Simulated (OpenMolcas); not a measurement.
# A workflow on [CF3]− (SMILES F[C-](F)F)

We compute the energy (HF/ANO-RCC-MB), then the energy (CASSCF(2,2)/ANO-RCC-VDZP), then the energy along one coordinate (CASPT2(2,2)/ANO-RCC-VDZP), then an energy scan (SC-NEVPT2(2,2)/ANO-RCC-VDZP), then the energy along one coordinate (MC-PDFT[tPBE](2,2)/ANO-RCC-VDZP) of [CF3]−. 

The calculation is run with OpenMolcas 26.06.

## 1. Starting point

[CF3]− has 4 atoms, charge -1, and is taken as a singlet. SMILES: `F[C-](F)F`. The coordinates come from a PBE0-D4/def2-TZVPD relaxation.

Bond lengths: F1–C2 1.420 Å, C2–F3 1.420 Å, C2–F4 1.420 Å. Angles: F1–C2–F3 100.0°, F1–C2–F4 100.0°, F3–C2–F4 100.0°.

## 2. The energy at HF/ANO-RCC-MB (DKH2) (run 1)

mol.xyz reads:

```xyz
4

F     -1.222100     0.038800     0.331900
C     -0.066700    -0.100500    -0.481500
F      0.670200    -1.034400     0.293700
F      0.618700     1.096100    -0.144200
```

step1.inp reads:

```
>>> EXPORT MOLCAS_PRINT=2

&GATEWAY
 Coord
 mol.xyz
 Basis
 ANO-RCC-MB
 Group
 NoSym

&SEWARD

&SCF
 Charge
 -1
 PrOrbitals
 0

&LOCALISATION
 Occupied
 Freeze
 Pipek-Mezey

&LOCALISATION
 FileOrb
 $Project.LocOrb
 Virtual
 Pipek-Mezey
```

Command:

```
$ export MOLCAS_MEM=1860
$ pymolcas step1.inp > step1.log
```

What it wrote:

```text
--- Start Module: gateway ---
[...]
--- Stop Module: gateway /rc=_RC_ALL_IS_WELL_ ---
[...]
      Basis functions           20
[...]
       Convergence after  11 Iterations
[...]
::    Total SCF energy                               -336.3312363324
[...]
      Total spin, S                                     0.0000000000
[...]
      Total electronic charge=   34.000000
      Total            charge=   -1.000000
[...]
      Dipole Moment (debye):
      Origin of the operator (angstrom)=    0.0068    0.0102    0.0488
                   X=  9.3545E-02               Y=  1.4132E-01               Z=  6.7245E-01           Total=  6.9347E-01
      Center of Charge (angstrom)
[...]
--- Start Module: localisation ---
[...]
--- Stop Module: localisation /rc=_RC_ALL_IS_WELL_ ---
--- Start Module: localisation ---
[...]
--- Stop Module: localisation /rc=_RC_ALL_IS_WELL_ ---
[...]
```

Run time: 4.8 s. Hardware: 1 thread of AMD EPYC 7R43 (Zen 3), shared host; peak memory 0.37 GiB.

## 3. A single-point energy at CASSCF(2,2)/ANO-RCC-VDZP (DKH2) (run 2)

mol.xyz is that of step 2.

step2.inp reads:

```
>>> EXPORT MOLCAS_PRINT=2

&GATEWAY
  Coord = mol.xyz
  Basis = ANO-RCC-MB
  Group = NoSym

&SEWARD

&RASSCF
  FileOrb = $CurrDir/step1.LocOrb
  Alter = 2
  1 9 17
  1 18 19
  Spin = 1
  Nactel = 2 0 0
  Inactive = 16
  Ras2 = 2
  OrbListing = Nothing
>>> COPY $Project.RunFile RUNFIL1
>>> COPY $Project.RasOrb INPORB

&GATEWAY
  Coord = mol.xyz
  Basis = ANO-RCC-VDZP
  Group = NoSym

&SEWARD
>>> COPY $Project.RunFile RUNFIL2

&EXPBAS

&RASSCF
  FileOrb = $Project.ExpOrb
  Spin = 1
  Nactel = 2 0 0
  Inactive = 16
  Ras2 = 2
  OrbListing = Nothing
```

Command:

```
$ export MOLCAS_MEM=1860
$ pymolcas step2.inp > step2.log
```

What it wrote:

```text
--- Start Module: gateway ---
[...]
--- Stop Module: gateway /rc=_RC_ALL_IS_WELL_ ---
[...]
      Basis functions           20
[...]
      Number of active orbitals                  2
[...]
      Spin quantum number                      0.0
[...]
      Active orbitals                            2
[...]
      Number of CSFs                             3
[...]
      Number of root(s) required                 1
[...]
      Convergence after 13 iterations
[...]
      printout of CI-coefficients larger than  0.05 for root  1
      energy=    -336.350272
      conf/sym  11     Coeff  Weight
             1  20   0.99362 0.98728
             3  02  -0.11278 0.01272
      Natural orbitals and occupation numbers for root  1
      sym 1:   1.974562   0.025438
      ************************************************************************************************************************
      *                                                    Final results                                                     *
[...]
::    RASSCF root number  1 Total energy:   -336.35027236
[...]
      Basis functions           56
[...]
--- Start Module: expbas ---
[...]
--- Stop Module: expbas /rc=_RC_ALL_IS_WELL_ ---
--- Start Module: rasscf ---
[...]
      Convergence after 18 iterations
[...]
      Natural orbitals and occupation numbers for root  1
      sym 1:   1.976621   0.023379
      ************************************************************************************************************************
      *                                                    Final results                                                     *
[...]
::    RASSCF root number  1 Total energy:   -336.57161721
[...]
      Total electronic charge=   34.000000
      Total            charge=   -1.000000
[...]
      Dipole Moment (debye):
      Origin of the operator (angstrom)=    0.0068    0.0102    0.0488
                   X= -1.0742E-01               Y=  1.5895E-01               Z=  7.7914E-01           Total=  8.0241E-01
      Center of Charge (angstrom)
[...]
--- Stop Module: rasscf /rc=_RC_ALL_IS_WELL_ ---
[...]
```

Run time: 16 s. Hardware: 1 thread of AMD EPYC 7R43 (Zen 3), shared host; peak memory 0.39 GiB.

## 4. The energy along one coordinate at CASPT2(2,2)/ANO-RCC-VDZP (DKH2, ipea shift 0.25 Eh, pt2 variant SS) (run 3)

step3.input reads:

```
>>> COPY $CurrDir/step2.RasOrb $Project.RasOrb
>>> ForEach K in (1, 2, 3, 4, 5, 6, 7, 8, 9)

&GATEWAY
  Coord=$CurrDir/point$K.xyz
  Basis=ANO-RCC-VDZP
  Group=NoSym

&SEWARD

&RASSCF
  FileOrb=$Project.RasOrb
  Spin=1
  Nactel=2 0 0
  Inactive=16
  Ras2=2
  OrbListing=Nothing

&CASPT2
  Imaginary=0.2
  Frozen=4
>>> EndDo
```

Command:

```
$ export MOLCAS_MEM=1860
$ pymolcas step3.input > step3.log
```

What it wrote:

```text
[...]
      Basis functions           56
[...]
      Number of active orbitals                  2
[...]
      Spin quantum number                      0.0
[...]
      Active orbitals                            2
[...]
      Number of CSFs                             3
[...]
      Number of root(s) required                 1
[...]
      Convergence after 12 iterations
[...]
      printout of CI-coefficients larger than  0.05 for root  1
      energy=    -336.558732
      conf/sym  11     Coeff  Weight
             1  20   0.99631 0.99263
             3  02  -0.08583 0.00737
      Natural orbitals and occupation numbers for root  1
      sym 1:   1.985265   0.014735
      ************************************************************************************************************************
      *                                                    Final results                                                     *
[...]
::    RASSCF root number  1 Total energy:   -336.55873219
[...]
      E2 (Variational):          -0.6835224966
[...]
::    CASPT2 Root  1     Total energy:   -337.24225468
[...]
      Convergence after 12 iterations
[...]
      Natural orbitals and occupation numbers for root  1
      sym 1:   1.976613   0.023387
      ************************************************************************************************************************
      *                                                    Final results                                                     *
[...]
      Convergence after 30 iterations
[...]
      Natural orbitals and occupation numbers for root  1
      sym 1:   1.971494   0.028506
      ************************************************************************************************************************
      *                                                    Final results                                                     *
[...]
      Convergence after 29 iterations
[...]
      Natural orbitals and occupation numbers for root  1
      sym 1:   1.981907   0.018093
      ************************************************************************************************************************
      *                                                    Final results                                                     *
[...]
      Convergence after 25 iterations
[...]
      Natural orbitals and occupation numbers for root  1
      sym 1:   1.985337   0.014663
      ************************************************************************************************************************
      *                                                    Final results                                                     *
[...]
::    RASSCF root number  1 Total energy:   -336.47823829
[...]
::    CASPT2 Root  1     Total energy:   -337.17839643
[...]
      Convergence after 16 iterations
[...]
      Natural orbitals and occupation numbers for root  1
      sym 1:   1.986190   0.013810
      ************************************************************************************************************************
      *                                                    Final results                                                     *
[...]
::    RASSCF root number  1 Total energy:   -336.47183116
[...]
      Dipole Moment (debye):
      Origin of the operator (angstrom)=   -0.6296    0.0869    0.4968
                   X=  1.2943E+01               Y= -1.1806E+00               Z= -7.2698E+00           Total=  1.4892E+01
      Center of Charge (angstrom)
[...]
      E2 (Variational):          -0.7000224014
      Total energy:            -337.1718535653
[...]
      Reference weight:           0.83792
[...]
::    CASPT2 Root  1     Total energy:   -337.17185357
[...]
```

It took 1.8 min on 1 thread of AMD EPYC 7R43 (Zen 3), shared host; peak memory 0.39 GiB.

The scan, from its lowest point:

```tsv
C2–F1 (Å)	energy (kJ/mol)
1.278	40.4
1.420	0.0
1.562	6.0
1.775	40.8
2.059	91.2
2.414	142.0
2.840	181.0
3.408	208.1
4.260	225.3
```

## 5. An energy scan at SC-NEVPT2(2,2)/ANO-RCC-VDZP (DKH2, pt2 variant SC-NEVPT2) (run 4)

step4.input reads:

```
>>> COPY $CurrDir/step2.RasOrb $Project.RasOrb
>>> ForEach K in (1, 2, 3, 4, 5, 6, 7, 8, 9)
&gateway
coord=$CurrDir/point$K.xyz
basis=ANO-RCC-VDZP
group=NoSym
&seward
&rasscf
fileorb=$Project.RasOrb
spin=1
nactel=2 0 0
inactive=16
ras2=2
orblisting=Nothing
&caspt2
sc-nevpt2
frozen=4
>>> EndDo
```

Command:

```
$ export MOLCAS_MEM=1860
$ pymolcas step4.input > step4.log
```

What it wrote:

```text
[...]
      Basis functions           56
[...]
      Number of active orbitals                  2
[...]
      Spin quantum number                      0.0
[...]
      Active orbitals                            2
[...]
      Number of CSFs                             3
[...]
      Number of root(s) required                 1
[...]
      Convergence after 12 iterations
[...]
      printout of CI-coefficients larger than  0.05 for root  1
      energy=    -336.558732
      conf/sym  11     Coeff  Weight
             1  20   0.99631 0.99263
             3  02  -0.08583 0.00737
      Natural orbitals and occupation numbers for root  1
      sym 1:   1.985265   0.014735
      ************************************************************************************************************************
      *                                                    Final results                                                     *
[...]
::    RASSCF root number  1 Total energy:   -336.55873219
[...]
      E2 (Variational):          -0.6801447880
[...]
::    SC-NEVPT2 Root  1     Total energy:   -337.23875621
[...]
      Convergence after 12 iterations
[...]
      Natural orbitals and occupation numbers for root  1
      sym 1:   1.976613   0.023387
      ************************************************************************************************************************
      *                                                    Final results                                                     *
[...]
      Convergence after 30 iterations
[...]
      Natural orbitals and occupation numbers for root  1
      sym 1:   1.971494   0.028506
      ************************************************************************************************************************
      *                                                    Final results                                                     *
[...]
      Convergence after 29 iterations
[...]
      Natural orbitals and occupation numbers for root  1
      sym 1:   1.981907   0.018093
      ************************************************************************************************************************
      *                                                    Final results                                                     *
[...]
      Convergence after 25 iterations
[...]
      Natural orbitals and occupation numbers for root  1
      sym 1:   1.985337   0.014663
      ************************************************************************************************************************
      *                                                    Final results                                                     *
[...]
::    RASSCF root number  1 Total energy:   -336.47823829
[...]
::    SC-NEVPT2 Root  1     Total energy:   -337.17862446
[...]
      Convergence after 16 iterations
[...]
      Natural orbitals and occupation numbers for root  1
      sym 1:   1.986190   0.013810
      ************************************************************************************************************************
      *                                                    Final results                                                     *
[...]
::    RASSCF root number  1 Total energy:   -336.47183116
[...]
      Dipole Moment (debye):
      Origin of the operator (angstrom)=   -0.6296    0.0869    0.4968
                   X=  1.2943E+01               Y= -1.1806E+00               Z= -7.2698E+00           Total=  1.4892E+01
      Center of Charge (angstrom)
[...]
      E2 (Variational):          -0.7015072216
      Total energy:            -337.1733383855
[...]
      Reference weight:           0.83531
[...]
::    SC-NEVPT2 Root  1     Total energy:   -337.17333839
[...]
```

Run time: 99 s. Hardware: 1 thread of AMD EPYC 7R43 (Zen 3), shared host; peak memory 0.4 GiB.

The scan, from its lowest point:

```tsv
C2–F1 (Å)	energy (kJ/mol)
1.278	45.2
1.420	0.0
1.562	2.9
1.775	36.0
2.059	88.4
2.414	144.9
2.840	182.8
3.408	203.0
4.260	216.9
```

## 6. The energy along one coordinate at MC-PDFT[tPBE](2,2)/ANO-RCC-VDZP (DKH2) (run 5)

step5.input reads:

```
* CF3 MC-PDFT
>>> COPY $CurrDir/step2.RasOrb $Project.RasOrb
>>> ForEach K in (1, 2, 3, 4, 5, 6, 7, 8, 9)

&gateway
  coord
  $CurrDir/point$K.xyz
  basis
  ANO-RCC-VDZP
  group
  NoSym

&seward

&rasscf
  fileorb
  $Project.RasOrb
  spin
  1
  nactel
  2 0 0
  inactive
  16
  ras2
  2
  orblisting
  Nothing

&mcpdft
  ksdft
  T:PBE
>>> EndDo
```

Command:

```
$ export MOLCAS_MEM=1860
$ pymolcas step5.input > step5.log
```

What it wrote:

```text
--- Start Module: gateway ---
[...]
--- Stop Module: gateway /rc=_RC_ALL_IS_WELL_ ---
[...]
      Basis functions           56
[...]
      Number of active orbitals                  2
[...]
      Spin quantum number                      0.0
[...]
      Active orbitals                            2
[...]
      Number of CSFs                             3
[...]
      Number of root(s) required                 1
[...]
      Convergence after 12 iterations
[...]
      printout of CI-coefficients larger than  0.05 for root  1
      energy=    -336.558732
      conf/sym  11     Coeff  Weight
             1  20   0.99631 0.99263
             3  02  -0.08583 0.00737
      Natural orbitals and occupation numbers for root  1
      sym 1:   1.985265   0.014735
      ************************************************************************************************************************
      *                                                    Final results                                                     *
[...]
::    RASSCF root number  1 Total energy:   -336.55873219
[...]
::    MCPDFT root number  1 Total energy:   -337.67219486
[...]
      Convergence after 12 iterations
[...]
      Natural orbitals and occupation numbers for root  1
      sym 1:   1.976613   0.023387
      ************************************************************************************************************************
      *                                                    Final results                                                     *
[...]
      Convergence after 30 iterations
[...]
      Natural orbitals and occupation numbers for root  1
      sym 1:   1.971494   0.028506
      ************************************************************************************************************************
      *                                                    Final results                                                     *
[...]
      Convergence after 29 iterations
[...]
      Natural orbitals and occupation numbers for root  1
      sym 1:   1.981907   0.018093
      ************************************************************************************************************************
      *                                                    Final results                                                     *
[...]
      Convergence after 25 iterations
[...]
      Natural orbitals and occupation numbers for root  1
      sym 1:   1.985337   0.014663
      ************************************************************************************************************************
      *                                                    Final results                                                     *
[...]
::    RASSCF root number  1 Total energy:   -336.47823829
[...]
::    MCPDFT root number  1 Total energy:   -337.60411340
[...]
      Convergence after 16 iterations
[...]
      Natural orbitals and occupation numbers for root  1
      sym 1:   1.986190   0.013810
      ************************************************************************************************************************
      *                                                    Final results                                                     *
[...]
::    RASSCF root number  1 Total energy:   -336.47183116
[...]
      Total electronic charge=   34.000000
      Total            charge=   -1.000000
[...]
      Dipole Moment (debye):
      Origin of the operator (angstrom)=   -0.6296    0.0869    0.4968
                   X=  1.2943E+01               Y= -1.1806E+00               Z= -7.2698E+00           Total=  1.4892E+01
      Center of Charge (angstrom)
[...]
::    MCPDFT root number  1 Total energy:   -337.59746583
[...]
```

Wall time 100 s (1 thread of AMD EPYC 7R43 (Zen 3), shared host); peak memory 0.39 GiB.

The scan, from its lowest point:

```tsv
C2–F1 (Å)	energy (kJ/mol)
1.278	41.7
1.420	0.0
1.562	3.2
1.775	31.9
2.059	76.1
2.414	134.0
2.840	187.3
3.408	220.4
4.260	237.9
```

## 7. Outcome

```
                                                                   quantity          value
                                         run 1, HF/ANO-RCC-MB: total energy  -336.33124 Eh
                                          run 1, HF/ANO-RCC-MB: HOMO energy       -2.94 eV
                                          run 1, HF/ANO-RCC-MB: LUMO energy       18.24 eV
run 1, HF/ANO-RCC-MB: HOMO–LUMO gap (to an unbound level, set by the basis)       21.18 eV
                              run 2, CASSCF(2,2)/ANO-RCC-VDZP: total energy  -336.57162 Eh
                 run 3, CASPT2(2,2)/ANO-RCC-VDZP: lowest energy of the scan  -337.25765 Eh
              run 4, SC-NEVPT2(2,2)/ANO-RCC-VDZP: lowest energy of the scan  -337.25596 Eh
          run 5, MC-PDFT[tPBE](2,2)/ANO-RCC-VDZP: lowest energy of the scan  -337.68807 Eh
```

**Reading.** Mulliken charges (run 1, HF/ANO-RCC-MB) run from -0.45 on F1 to +0.36 on C2; they depend strongly on the basis. Mulliken charges (run 2, CASSCF(2,2)/ANO-RCC-VDZP) run from -0.45 on F3 to +0.30 on C2.
